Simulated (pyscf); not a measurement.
Elementary routes open to F–CH=CH–F (SMILES FC=CF; barriers are counted from the trans isomer) + F–C:–F (SMILES F[C]F) [singlet] in the gas phase (singlet surface):
A. C₃H₂F₄ (SMILES FC1C(F)C1(F)F) (none broken; C–C, C–C formed)
B. F–CH=C(F)–CH(F)–F (SMILES FC=C(F)C(F)F) (C–H broken; C–C, C–H formed)

PySCF, gas phase, ωB97X-D3(BJ)/def2-SVP geometries.

### Question
Rank the routes by free-energy barrier at 600 K, lowest first, for ωB97M-D3(BJ)/def2-TZVP energies (ideal gas, 1 atm, RRHO with modes under 100 cm⁻¹ raised to 100, one conformer, R ln 2 for chiral ones without a mode under 150 cm⁻¹).

### Answer
A (1.65 eV), B (2.73 eV)

Route A is the fastest of these, ahead of the next by 1.08 eV. The most stable products are those of B (ΔG = -1.27 eV), whose barrier is 1.08 eV higher: the kinetic and the thermodynamic product differ. At 1200 K A is still the fastest. A: The saddle found has the fluorines of the two CHF groups cis, so it belongs to the cis alkene and leads to the cis ring, 0.11 eV over the trans ring (the lowest minimum found) and 2.37 eV under the saddle at ωB97X-D3(BJ)/def2-TZVP. Only these routes are compared; each barrier is that of the saddle found, and lower ones may exist. A restricted solution here is unstable towards spin polarisation, so biradical character is likely and single-reference numbers are less safe.
